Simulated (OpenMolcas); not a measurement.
**A workflow on CH2AlN (SMILES N#[C][AlH2])**

We compute a series of 9 runs (HF/aug-cc-pVDZ, CASSCF(2,2)/aug-cc-pVDZ, CASPT2(2,2)/aug-cc-pVDZ, CASPT2[IPEA 0](2,2)/aug-cc-pVDZ, SC-NEVPT2(2,2)/aug-cc-pVDZ, PC-NEVPT2(2,2)/aug-cc-pVDZ, MC-PDFT[tPBE](2,2)/aug-cc-pVDZ, MC-PDFT[ftPBE](2,2)/aug-cc-pVDZ, and more) of CH2AlN. 

The results are computed with OpenMolcas 26.06.

**1. The structure to begin with**

CH2AlN has 5 atoms, charge 0, and is taken as a singlet. SMILES: `N#[C][AlH2]`. The C2–Al3 distance was set to 4.263 Å, away from the relaxed value. At this shape a bond of the SMILES string is far longer than usual.

Bond lengths: N1–C2 1.154 Å, Al3–H4 1.573 Å, Al3–H5 1.572 Å. Angles: H4–Al3–H5 126.1°.

**2. The energy at HF/aug-cc-pVDZ (run 1)**

File step1.inp:

```
&GATEWAY
  BasLib=$CurrDir
  BasisSet
  N.aug-cc-pVDZ....
  N1 2.727972 -2.651593 2.769872 angstrom
  End of Basis
  BasisSet
  C.aug-cc-pVDZ....
  C2 2.059872 -2.003593 2.087472 angstrom
  End of Basis
  BasisSet
  Al.aug-cc-pVDZ....
  Al3 -0.407200 0.390000 -0.434600 angstrom
  End of Basis
  BasisSet
  H.aug-cc-pVDZ....
  H4 -1.629700 -0.322900 -1.120200 angstrom
  H5 -0.009700 1.903200 -0.592600 angstrom
  End of Basis

&SEWARD

&SCF
  PrOrbitals=1
```

The basis set aug-cc-pVDZ is read from a file made from the Basis Set Exchange's data (not shown).

Run with:

```console
export MOLCAS_MEM=1860
pymolcas step1.inp > step1.log
```

Log:

```text
--- Start Module: gateway ---
[...]
--- Stop Module: gateway /rc=_RC_ALL_IS_WELL_ ---
--- Start Module: seward ---
[...]
      Basis functions           91
--- Stop Module: seward /rc=_RC_ALL_IS_WELL_ ---
[...]
--- Start Module: scf ---
[...]
       Convergence after  12 Iterations
[...]
::    Total SCF energy                               -335.2185735569
[...]
      Total spin, S                                     0.0000000000
[...]
      Total electronic charge=   28.000000
      Total            charge=   -0.000000
[...]
      Dipole Moment (debye):
      Origin of the operator (angstrom)=    0.9142   -0.8920    0.9161
                   X= -1.0143E+01               Y=  9.8408E+00               Z= -1.0368E+01           Total=  1.7528E+01
      Quadrupole Moment (debye*angstrom):
[...]
--- Stop Module: scf /rc=_RC_ALL_IS_WELL_ ---
[...]
```

Wall time 37 s (1 thread of Intel Xeon at 2.50GHz (Skylake/Cascade Lake), shared host); peak memory 0.5 GiB.

**3. A single-point energy at CASSCF(2,2)/aug-cc-pVDZ (run 2)**

File step2.input:

```
* CH2AlN CASSCF
&GATEWAY
BasLib = $CurrDir
BasisSet
N.aug-cc-pVDZ....
N1 2.727972 -2.651593 2.769872 angstrom
End of Basis
BasisSet
C.aug-cc-pVDZ....
C2 2.059872 -2.003593 2.087472 angstrom
End of Basis
BasisSet
Al.aug-cc-pVDZ....
Al3 -0.407200 0.390000 -0.434600 angstrom
End of Basis
BasisSet
H.aug-cc-pVDZ....
H4 -1.629700 -0.322900 -1.120200 angstrom
H5 -0.009700 1.903200 -0.592600 angstrom
End of Basis
&SEWARD
&RASSCF
FileOrb = $CurrDir/step1.ScfOrb
Spin = 1
Nactel = 2 0 0
Inactive = 13
Ras2 = 2
OrbListing = Few
```

The basis set aug-cc-pVDZ is read from a file made from the Basis Set Exchange's data (not shown).

Run with:

```console
export MOLCAS_MEM=1860
pymolcas step2.input > step2.log
```

Log:

```text
--- Start Module: gateway ---
[...]
--- Stop Module: gateway /rc=_RC_ALL_IS_WELL_ ---
--- Start Module: seward ---
[...]
      Basis functions           91
--- Stop Module: seward /rc=_RC_ALL_IS_WELL_ ---
[...]
--- Start Module: rasscf ---
[...]
      Number of active orbitals                  2
[...]
      Spin quantum number                      0.0
[...]
      Active orbitals                            2
[...]
      Number of CSFs                             3
[...]
      Number of root(s) required                 1
[...]
      Convergence after 27 iterations
[...]
      printout of CI-coefficients larger than  0.05 for root  1
      energy=    -335.243564
      conf/sym  11     Coeff  Weight
             1  20  -0.93210 0.86881
             3  02   0.36220 0.13119
      Natural orbitals and occupation numbers for root  1
      sym 1:   1.737618   0.262382
      ************************************************************************************************************************
      *                                                    Final results                                                     *
[...]
::    RASSCF root number  1 Total energy:   -335.24356367
[...]
      Total electronic charge=   28.000000
      Total            charge=   -0.000000
[...]
      Dipole Moment (debye):
      Origin of the operator (angstrom)=    0.9142   -0.8920    0.9161
                   X= -5.0558E+00               Y=  4.9050E+00               Z= -5.1674E+00           Total=  8.7362E+00
      Quadrupole Moment (debye*angstrom):
[...]
--- Stop Module: rasscf /rc=_RC_ALL_IS_WELL_ ---
[...]
```

It took 65 s on 1 thread of Intel Xeon at 2.50GHz (Skylake/Cascade Lake), shared host; peak memory 0.5 GiB.

Runs 3 to 7 aren't shown in full; the table further down has their settings and results.

**4. The energy at MC-PDFT[ftPBE](2,2)/aug-cc-pVDZ (run 8)**

File step8.inp:

```
&gateway
baslib=$CurrDir
basisset
N.aug-cc-pVDZ....
N1 2.727972 -2.651593 2.769872 angstrom
End of Basis
basisset
C.aug-cc-pVDZ....
C2 2.059872 -2.003593 2.087472 angstrom
End of Basis
basisset
Al.aug-cc-pVDZ....
Al3 -0.407200 0.390000 -0.434600 angstrom
End of Basis
basisset
H.aug-cc-pVDZ....
H4 -1.629700 -0.322900 -1.120200 angstrom
H5 -0.009700 1.903200 -0.592600 angstrom
End of Basis
&seward
&rasscf
fileorb=$CurrDir/step2.RasOrb
spin=1
nactel=2 0 0
inactive=13
ras2=2
orblisting=Few
&mcpdft
ksdft=FT:PBE
```

The basis set aug-cc-pVDZ is read from a file made from the Basis Set Exchange's data (not shown).

Run with:

```console
export MOLCAS_MEM=1860
pymolcas step8.inp > step8.log
```

Log:

```text
--- Start Module: gateway ---
[...]
--- Stop Module: gateway /rc=_RC_ALL_IS_WELL_ ---
[...]
      Basis functions           91
[...]
--- Start Module: rasscf ---
[...]
      Number of active orbitals                  2
[...]
      Spin quantum number                      0.0
[...]
      Active orbitals                            2
[...]
      Number of CSFs                             3
[...]
      Number of root(s) required                 1
[...]
      Convergence after  4 iterations
[...]
      printout of CI-coefficients larger than  0.05 for root  1
      energy=    -335.243564
      conf/sym  11     Coeff  Weight
             1  20  -0.93214 0.86888
             3  02   0.36211 0.13112
      Natural orbitals and occupation numbers for root  1
      sym 1:   1.737756   0.262244
      ************************************************************************************************************************
      *                                                    Final results                                                     *
[...]
::    RASSCF root number  1 Total energy:   -335.24356368
[...]
      Total electronic charge=   28.000000
      Total            charge=   -0.000000
[...]
      Dipole Moment (debye):
      Origin of the operator (angstrom)=    0.9142   -0.8920    0.9161
                   X= -5.0576E+00               Y=  4.9067E+00               Z= -5.1692E+00           Total=  8.7393E+00
      Quadrupole Moment (debye*angstrom):
[...]
--- Stop Module: rasscf /rc=_RC_ALL_IS_WELL_ ---
[...]
--- Start Module: mcpdft ---
[...]
 ###    WARNING: Deprecation warning: KSDF should be replaced                ###
 ###    with FUNC keyword                                                    ###
 ###############################################################################
[...]
::    MCPDFT root number  1 Total energy:   -336.12341007
--- Stop Module: mcpdft /rc=_RC_ALL_IS_WELL_ ---
[...]
```

Run time: 17 s. Hardware: 1 thread of Intel Xeon at 2.50GHz (Skylake/Cascade Lake), shared host; peak memory 0.5 GiB.

**5. The energy at MRCI(2,2)/aug-cc-pVDZ (run 9)**

File step9.inp:

```
&GATEWAY
 BasLib = $CurrDir
 BasisSet
 N.aug-cc-pVDZ....
 N1 2.727972 -2.651593 2.769872 angstrom
 End of Basis
 BasisSet
 C.aug-cc-pVDZ....
 C2 2.059872 -2.003593 2.087472 angstrom
 End of Basis
 BasisSet
 Al.aug-cc-pVDZ....
 Al3 -0.407200 0.390000 -0.434600 angstrom
 End of Basis
 BasisSet
 H.aug-cc-pVDZ....
 H4 -1.629700 -0.322900 -1.120200 angstrom
 H5 -0.009700 1.903200 -0.592600 angstrom
 End of Basis

&SEWARD

&RASSCF
 FileOrb = $CurrDir/step2.RasOrb
 Spin = 1
 Nactel = 2 0 0
 Inactive = 13
 Ras2 = 2
 OrbListing = Few

&MOTRA
 LumOrb
 Frozen = 7

&GUGA
 Electrons = 14
 Spin = 1
 Inactive = 6
 Active = 2
 CIAll = 1

&MRCI
 SDCI
```

The basis set aug-cc-pVDZ is read from a file made from the Basis Set Exchange's data (not shown).

Run with:

```console
export MOLCAS_MEM=1860
pymolcas step9.inp > step9.log
```

Log:

```text
--- Start Module: gateway ---
[...]
--- Stop Module: gateway /rc=_RC_ALL_IS_WELL_ ---
[...]
      Basis functions           91
[...]
      Number of active orbitals                  2
[...]
      Spin quantum number                      0.0
[...]
      Active orbitals                            2
[...]
      Number of CSFs                             3
[...]
      Number of root(s) required                 1
[...]
      Convergence after  4 iterations
[...]
      printout of CI-coefficients larger than  0.05 for root  1
      energy=    -335.243564
      conf/sym  11     Coeff  Weight
             1  20  -0.93214 0.86888
             3  02   0.36211 0.13112
      Natural orbitals and occupation numbers for root  1
      sym 1:   1.737756   0.262244
      ************************************************************************************************************************
      *                                                    Final results                                                     *
[...]
::    RASSCF root number  1 Total energy:   -335.24356368
[...]
      Dipole Moment (debye):
      Origin of the operator (angstrom)=    0.9142   -0.8920    0.9161
                   X= -5.0576E+00               Y=  4.9067E+00               Z= -5.1692E+00           Total=  8.7393E+00
      Quadrupole Moment (debye*angstrom):
[...]
      *** WARNING: Default frozen orbitals is overwritten by user input.
      *** Default values:   4
[...]
--- Start Module: guga ---
[...]
--- Stop Module: guga /rc=_RC_ALL_IS_WELL_ ---
--- Start Module: mrci ---
[...]
       (But an ACPF correction will be computed)
       USE THE DEFAULT ACPF G-VALUE GFAC=  0.14285714285714285
[...]
                      CI ENERGY:  -335.56845019
[...]
                ACPF CORRECTION:    -0.03975753
[...]
      Total electronic charge=   28.000000
      Total            charge=    0.000000
[...]
     ACPF CORRECTION:     -0.03975753
[...]
  CI State   1     Total energy:   -335.56845019     QDav:     -0.04734951     QACPF:     -0.03975753
[...]
--- Stop Module: mrci /rc=_RC_ALL_IS_WELL_ ---
[...]
```

It took 67 s on 1 thread of Intel Xeon at 2.50GHz (Skylake/Cascade Lake), shared host; peak memory 0.5 GiB.

**6. Overview of the runs**

```
run                            level      active rule  inactive  energy (Eh)  dipole moment (D) of the reference  wall time
  1                   HF/aug-cc-pVDZ                –         –  -335.218574                               17.53       37 s
  2          CASSCF(2,2)/aug-cc-pVDZ  frontier window        13  -335.243564                                8.74       65 s
  3          CASPT2(2,2)/aug-cc-pVDZ  frontier window        13  -335.584357                                8.74       33 s
  4  CASPT2[IPEA 0](2,2)/aug-cc-pVDZ  frontier window        13  -335.587981                                8.74       39 s
  5       SC-NEVPT2(2,2)/aug-cc-pVDZ  frontier window        13  -335.581656                                8.74       30 s
  6       PC-NEVPT2(2,2)/aug-cc-pVDZ  frontier window        13  -335.582010                                8.74       28 s
  7   MC-PDFT[tPBE](2,2)/aug-cc-pVDZ  frontier window        13  -336.026657                                8.74       32 s
  8  MC-PDFT[ftPBE](2,2)/aug-cc-pVDZ  frontier window        13  -336.123410                                8.74       17 s
  9            MRCI(2,2)/aug-cc-pVDZ  frontier window        13  -335.568450                                8.74       67 s
```

**7. Results**

| quantity | value |
| --- | --- |
| run 9, MRCI(2,2)/aug-cc-pVDZ: total energy | -335.56845 Eh |
| run 9, MRCI(2,2)/aug-cc-pVDZ: dipole moment (CASSCF density) | 8.74 D |

What this shows: Below the HF energy at the same shape and in the same basis (aug-cc-pVDZ): CASSCF(2,2) -25.0 mEh; CASPT2(2,2) -365.8 mEh; CASPT2[IPEA 0](2,2) -369.4 mEh; SC-NEVPT2(2,2) -363.1 mEh; PC-NEVPT2(2,2) -363.4 mEh; MRCI(2,2) -349.9 mEh. Active-space methods hold only the correlation inside their space unless a perturbation or CI step follows. All runs together took 5.8 min, the longest 67 s.
